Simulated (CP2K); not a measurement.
# PM3 run of C3H5F2N (SMILES N=C(CF)CF)

What is the vertical singlet–triplet gap of C3H5F2N at PM3? 

The results are computed with CP2K 2026.2.

1 further run of the same task is left out (it didn't finish).

### Step 1. The molecule

C3H5F2N: 11 atoms, total charge 0, spin state singlet. SMILES: `N=C(CF)CF`. The shape comes from a force field and isn't a relaxed structure. This is one conformer, not always the lowest.

Bond lengths: N1–C2 1.265 Å, C2–C3 1.520 Å, C3–F4 1.423 Å, C2–C5 1.518 Å, C5–F6 1.389 Å, N1–H7 1.053 Å, C3–H8 1.050 Å, C3–H9 1.036 Å, C5–H10 1.054 Å, C5–H11 1.088 Å. Some angles: N1–C2–C3 121.1°, N1–C2–C5 121.4°, C3–C2–C5 117.5°, C2–C3–F4 106.9°, C2–C5–F6 110.1°, C2–N1–H7 110.6°, C2–C3–H8 108.4°, C2–C3–H9 108.0°, F4–C3–H8 108.9°, F4–C3–H9 111.2°.

### Step 2. Energy and forces at PM3

job.inp

```
&GLOBAL
   PROJECT_NAME job
   RUN_TYPE ENERGY_FORCE
   PRINT_LEVEL MEDIUM
&END GLOBAL
&FORCE_EVAL
   METHOD Quickstep
   &DFT
      &QS
         METHOD PM3
         EPS_DEFAULT 1.0E-10
         &SE
            &COULOMB
               CUTOFF [angstrom] 50
               RC_RANGE [angstrom] 0
            &END COULOMB
            &EXCHANGE
               CUTOFF [angstrom] 50
               RC_RANGE [angstrom] 0
            &END EXCHANGE
         &END SE
      &END QS
      &POISSON
         PERIODIC NONE
         POISSON_SOLVER ANALYTIC
      &END POISSON
      &SCF
         SCF_GUESS ATOMIC
         EPS_SCF 1.0E-07
         MAX_SCF 100
         ADDED_MOS 4
         &DIAGONALIZATION
            ALGORITHM STANDARD
         &END DIAGONALIZATION
         &MIXING
            METHOD DIRECT_P_MIXING
            ALPHA 0.4
         &END MIXING
      &END SCF
      &PRINT
         &MOMENTS
            PERIODIC F
            REFERENCE COM
            MAX_MOMENT 1
         &END MOMENTS
         &MO ON
            ENERGIES T
            OCCUPATION_NUMBERS T
            NDIGITS 6
            &EACH
               QS_SCF 0
            &END EACH
            ADD_LAST NUMERIC
         &END MO
         &HIRSHFELD OFF
         &END HIRSHFELD
      &END PRINT
   &END DFT
   &SUBSYS
      &CELL
         ABC 13.4 13.6 12.8
         PERIODIC NONE
      &END CELL
      &COORD
         SCALED T
         N    0.43606716   0.57197794   0.58841797
         C    0.47376866   0.52276471   0.51441797
         C    0.41733582   0.43777941   0.46476953
         F    0.49011940   0.36928676   0.42921484
         C    0.57654478   0.54658824   0.47149609
         F    0.61385821   0.63071324   0.51906641
         H    0.48331343   0.63063235   0.60942578
         H    0.37342537   0.40416912   0.52255078
         H    0.37591045   0.46547794   0.40311328
         H    0.57238060   0.56030147   0.39057422
         H    0.62657463   0.48617647   0.49037109
      &END COORD
   &END SUBSYS
   &PRINT
      &FORCES ON
      &END FORCES
   &END PRINT
&END FORCE_EVAL
```

On the command line:

```bash
$ OMP_NUM_THREADS=1 cp2k.psmp -i job.inp > job.out 2>&1
```

Output:

```text
CP2K| version string:                                       CP2K version 2026.2
[...]
 GLOBAL| Method name                                                        CP2K
[...]
 GLOBAL| Run type                                                   ENERGY_FORCE
[...]
                             - Atoms:                                         11
[...]
                             - Spherical basis functions:                     29
[...]
 Number of electrons:                                                         36
[...]
     1 P_Mix/Diag. 0.40E+00    0.0     0.75345282       -46.5570994833 -4.66E+01
[...]
    19 DIIS/Diag.  0.28E-07    0.0     0.00000007       -54.1926843161 -4.26E-14
  *** SCF run converged in    19 steps ***
  Core-core repulsion energy [eV]:                           3076.96326672615851
  Core Hamiltonian energy [eV]:                             -2442.06929796907843
  Two-electron integral energy [eV]:                        -4219.10380779800744
  Electronic energy [eV]:                                   -4551.62120186808261
  Total energy [eV]:                                        -1474.65793514192387
  Atomic reference energy [eV]:                              1471.77116407855328
  Heat of formation [kcal/mol]:                               -66.57052746097089
[...]
 SE_DIPOLE| Moment [Debye]          0.04424658       0.01648507       1.05327339
 SE_DIPOLE| Derivative [a.u.]       0.00000000       0.00000000       0.00000000
 ENERGY| Total FORCE_EVAL ( QS ) energy [hartree]            -54.192684316075983
 FORCES| Atomic forces [hartree/bohr]
 FORCES|   Atom     x               y               z               |f|
 FORCES|      1  8.51380853E-03  4.92692361E-02  3.34532030E-02   6.01586183E-02
 FORCES|      2  1.21778504E-02 -1.35662660E-02 -2.43311559E-02   3.04031045E-02
 FORCES|      3  9.63356557E-02 -2.33436080E-02  6.89947089E-03   9.93634002E-02
 FORCES|      4 -4.80988755E-02  3.01571975E-02  1.25247641E-02   5.81362890E-02
 FORCES|      5  1.51747560E-03  2.27122301E-02  4.12585789E-02   4.71213164E-02
 FORCES|      6 -5.42259878E-03 -2.35687701E-02 -1.58765646E-02   2.89302058E-02
 FORCES|      7 -2.92242426E-02 -2.80897726E-02 -2.04789554E-03   4.05867658E-02
 FORCES|      8 -2.25728678E-02 -2.31295354E-02  2.06999535E-02   3.83796540E-02
 FORCES|      9 -2.47895143E-02  9.95797236E-03 -4.03885299E-02   4.84243181E-02
 FORCES|     10  1.85048115E-03  5.22739699E-03 -3.17461060E-02   3.22267778E-02
 FORCES|     11  9.71282755E-03 -5.62608096E-03 -4.45718390E-04   1.12334532E-02
 FORCES| Sum     9.71445147E-17  2.13024043E-15  1.05471187E-15
 FORCES| Total atomic force                                       2.37902889E-15
[...]
```

Run time: 0.2 s. Hardware: 1 thread of Arm Neoverse V2, shared host.

### Step 3. The triplet

calc.inp

```
&GLOBAL
    PROJECT_NAME calc
    RUN_TYPE ENERGY_FORCE
    PRINT_LEVEL MEDIUM
&END GLOBAL

&FORCE_EVAL
    METHOD QS
    &DFT
        MULTIPLICITY 3
        LSD T
        &QS
            METHOD PM3
            EPS_DEFAULT 1.0E-10
            &SE
                &COULOMB
                    CUTOFF [angstrom] 50
                    RC_RANGE [angstrom] 0
                &END COULOMB
                &EXCHANGE
                    CUTOFF [angstrom] 50
                    RC_RANGE [angstrom] 0
                &END EXCHANGE
            &END SE
        &END QS
        &POISSON
            PERIODIC NONE
            POISSON_SOLVER ANALYTIC
        &END POISSON
        &SCF
            SCF_GUESS ATOMIC
            EPS_SCF 1.0E-07
            MAX_SCF 100
            ADDED_MOS 2
            &DIAGONALIZATION
                ALGORITHM STANDARD
            &END DIAGONALIZATION
            &MIXING
                METHOD DIRECT_P_MIXING
                ALPHA 0.4
            &END MIXING
        &END SCF
        &PRINT
            &MOMENTS
                PERIODIC F
                REFERENCE COM
                MAX_MOMENT 1
            &END MOMENTS
            &MO ON
                ENERGIES T
                OCCUPATION_NUMBERS T
                NDIGITS 6
                &EACH
                    QS_SCF 0
                &END EACH
                ADD_LAST NUMERIC
            &END MO
            &HIRSHFELD OFF
            &END HIRSHFELD
        &END PRINT
    &END DFT
    &SUBSYS
        &CELL
            ABC 13.4 13.6 12.8
            PERIODIC NONE
        &END CELL
        &COORD
            SCALED T
            N    0.43606716   0.57197794   0.58841797
            C    0.47376866   0.52276471   0.51441797
            C    0.41733582   0.43777941   0.46476953
            F    0.49011940   0.36928676   0.42921484
            C    0.57654478   0.54658824   0.47149609
            F    0.61385821   0.63071324   0.51906641
            H    0.48331343   0.63063235   0.60942578
            H    0.37342537   0.40416912   0.52255078
            H    0.37591045   0.46547794   0.40311328
            H    0.57238060   0.56030147   0.39057422
            H    0.62657463   0.48617647   0.49037109
        &END COORD
    &END SUBSYS
    &PRINT
        &FORCES ON
        &END FORCES
    &END PRINT
&END FORCE_EVAL
```

On the command line:

```bash
$ OMP_NUM_THREADS=1 cp2k.psmp -i calc.inp -o calc.out
```

Output:

```text
CP2K| version string:                                       CP2K version 2026.2
[...]
 GLOBAL| Method name                                                        CP2K
[...]
 GLOBAL| Run type                                                   ENERGY_FORCE
[...]
                             - Atoms:                                         11
[...]
                             - Spherical basis functions:                     29
[...]
 Number of electrons:                                                         19
[...]
     1 P_Mix/Diag. 0.40E+00    0.0     0.38651041       -46.5570994833 -4.66E+01
[...]
    51 DIIS/Diag.  0.79E-07    0.0     0.00000009       -54.0893492749 -2.42E-13
  *** SCF run converged in    51 steps ***
  Core-core repulsion energy [eV]:                           3076.96326672615851
  Core Hamiltonian energy [eV]:                             -2437.12511485984169
  Two-electron integral energy [eV]:                        -4223.36839507398781
  Electronic energy [eV]:                                   -4548.80931239683559
  Total energy [eV]:                                        -1471.84604567067754
  Atomic reference energy [eV]:                              1471.77116407855328
  Heat of formation [kcal/mol]:                                -1.72681067372495
[...]
 SE_DIPOLE| Moment [Debye]          1.33127975      -0.81710567      -0.33111687
 SE_DIPOLE| Derivative [a.u.]       0.00000000       0.00000000       0.00000000
 ENERGY| Total FORCE_EVAL ( QS ) energy [hartree]            -54.089349274901338
 FORCES| Atomic forces [hartree/bohr]
 FORCES|   Atom     x               y               z               |f|
 FORCES|      1  2.38771156E-02  1.04639986E-01  9.08320775E-02   1.40606222E-01
 FORCES|      2  2.07925463E-02 -8.64904367E-02 -1.03757014E-01   1.36669102E-01
 FORCES|      3  9.96264981E-02 -1.64461954E-02  4.94780105E-03   1.01095980E-01
 FORCES|      4 -4.84972508E-02  3.01918280E-02  1.29768145E-02   5.85826555E-02
 FORCES|      5 -2.95085550E-03  2.17562887E-02  5.17755477E-02   5.62383409E-02
 FORCES|      6 -4.94063939E-03 -2.19264324E-02 -1.50653891E-02   2.70581652E-02
 FORCES|      7 -5.12285659E-02 -1.78027569E-02  9.97764293E-03   5.51439705E-02
 FORCES|      8 -2.13151883E-02 -2.28200425E-02  2.07561499E-02   3.74954578E-02
 FORCES|      9 -2.45678939E-02  9.11256374E-03 -4.09839593E-02   4.86446827E-02
 FORCES|     10 -4.10070992E-04  5.20757847E-03 -3.13495478E-02   3.17817743E-02
 FORCES|     11  9.61430485E-03 -5.42238097E-03 -1.10123870E-04   1.10385325E-02
 FORCES| Sum    -5.82867088E-16 -3.53883589E-16 -8.81239526E-16
 FORCES| Total atomic force                                       1.11424896E-15
[...]
```

Run time: 0.28 s. Hardware: 1 thread of Arm Neoverse V2, shared host.

### Step 4. Results

Level: PM3.

| quantity | value |
| --- | --- |
| singlet: total energy | -54.19268 Eh |
| singlet: dipole moment | 1.05 D |
| singlet: HOMO energy | -10.75 eV |
| singlet: LUMO energy | 0.34 eV |
| singlet: HOMO–LUMO gap | 11.09 eV |
| singlet: heat of formation at this unrelaxed shape | -66.6 kcal/mol |
| singlet: largest force on an atom | 5.109 eV/Å |
| triplet: total energy | -54.08935 Eh |
| triplet: dipole moment | 1.60 D |
| triplet: HOMO energy (highest over α and β) | -7.77 eV |
| triplet: LUMO energy (lowest over α and β) | -2.37 eV |
| triplet: heat of formation at this unrelaxed shape | -1.7 kcal/mol |
| triplet: largest force on an atom | 7.230 eV/Å |
| vertical energy of the triplet above the singlet | 2.812 eV |

At this shape the triplet lies 2.81 eV (65 kcal/mol) above the singlet. The largest force (singlet) is 5.11 eV/Å: the shape isn't a stationary point for this species at this level.
